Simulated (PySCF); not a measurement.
Consider propionic acid, `CCC(=O)O` (C3H6O2). Non-hydrogen atoms are numbered in `[CH3:1][CH2:2][C:3](=[O:4])[OH:5]`.

These are calculated values, ωB97X-D3(BJ)/ma-def2-TZVP in PySCF (grid level 2) at geometries from PBE0-D3(BJ)/ma-def2-SVP. ωB97X-D3(BJ) is ωB97X-V with D3(BJ) in place of VV10. Thermal corrections: PBE0-D3(BJ)/ma-def2-SVP frequencies, unscaled, ideal gas at 298.15 K and 1 bar, quasi-RRHO entropy.

Question: Rank these of its positions by gas-phase deprotonation enthalpy, most acidic first.
A. C2 (carbon α to the carbonyl-type group)
B. O5 (acid OH oxygen)

Answer: B (1458 kJ/mol), A (1567 kJ/mol).

Question: For O5 (acid OH oxygen), what are ΔE (electronic) and ΔG(298 K) of the loss of the proton?

Answer: ΔE = 1489 and ΔG = 1425 kJ/mol, beside ΔH = 1458 kJ/mol. The product is `CCC(=O)[O-]`.

Question: Of those listed, which site of deprotonation is favoured in 1,4-dioxane (IEF-PCM), and by how much?

Answer: O5 (acid OH oxygen), by 119 kJ/mol over C2 (carbon α to the carbonyl-type group); the gas phase favours the same one.

Caveats: C1 is not listed: the run failed or kept an imaginary mode, or the ion rearranged or equalled another.

Time and hardware: the PySCF run behind this (11 atoms in its input) needed 13 min (wall time) on one thread of Arm Neoverse V1, with a peak memory of 0.77 GiB. The host was shared with other jobs, which can slow a run.
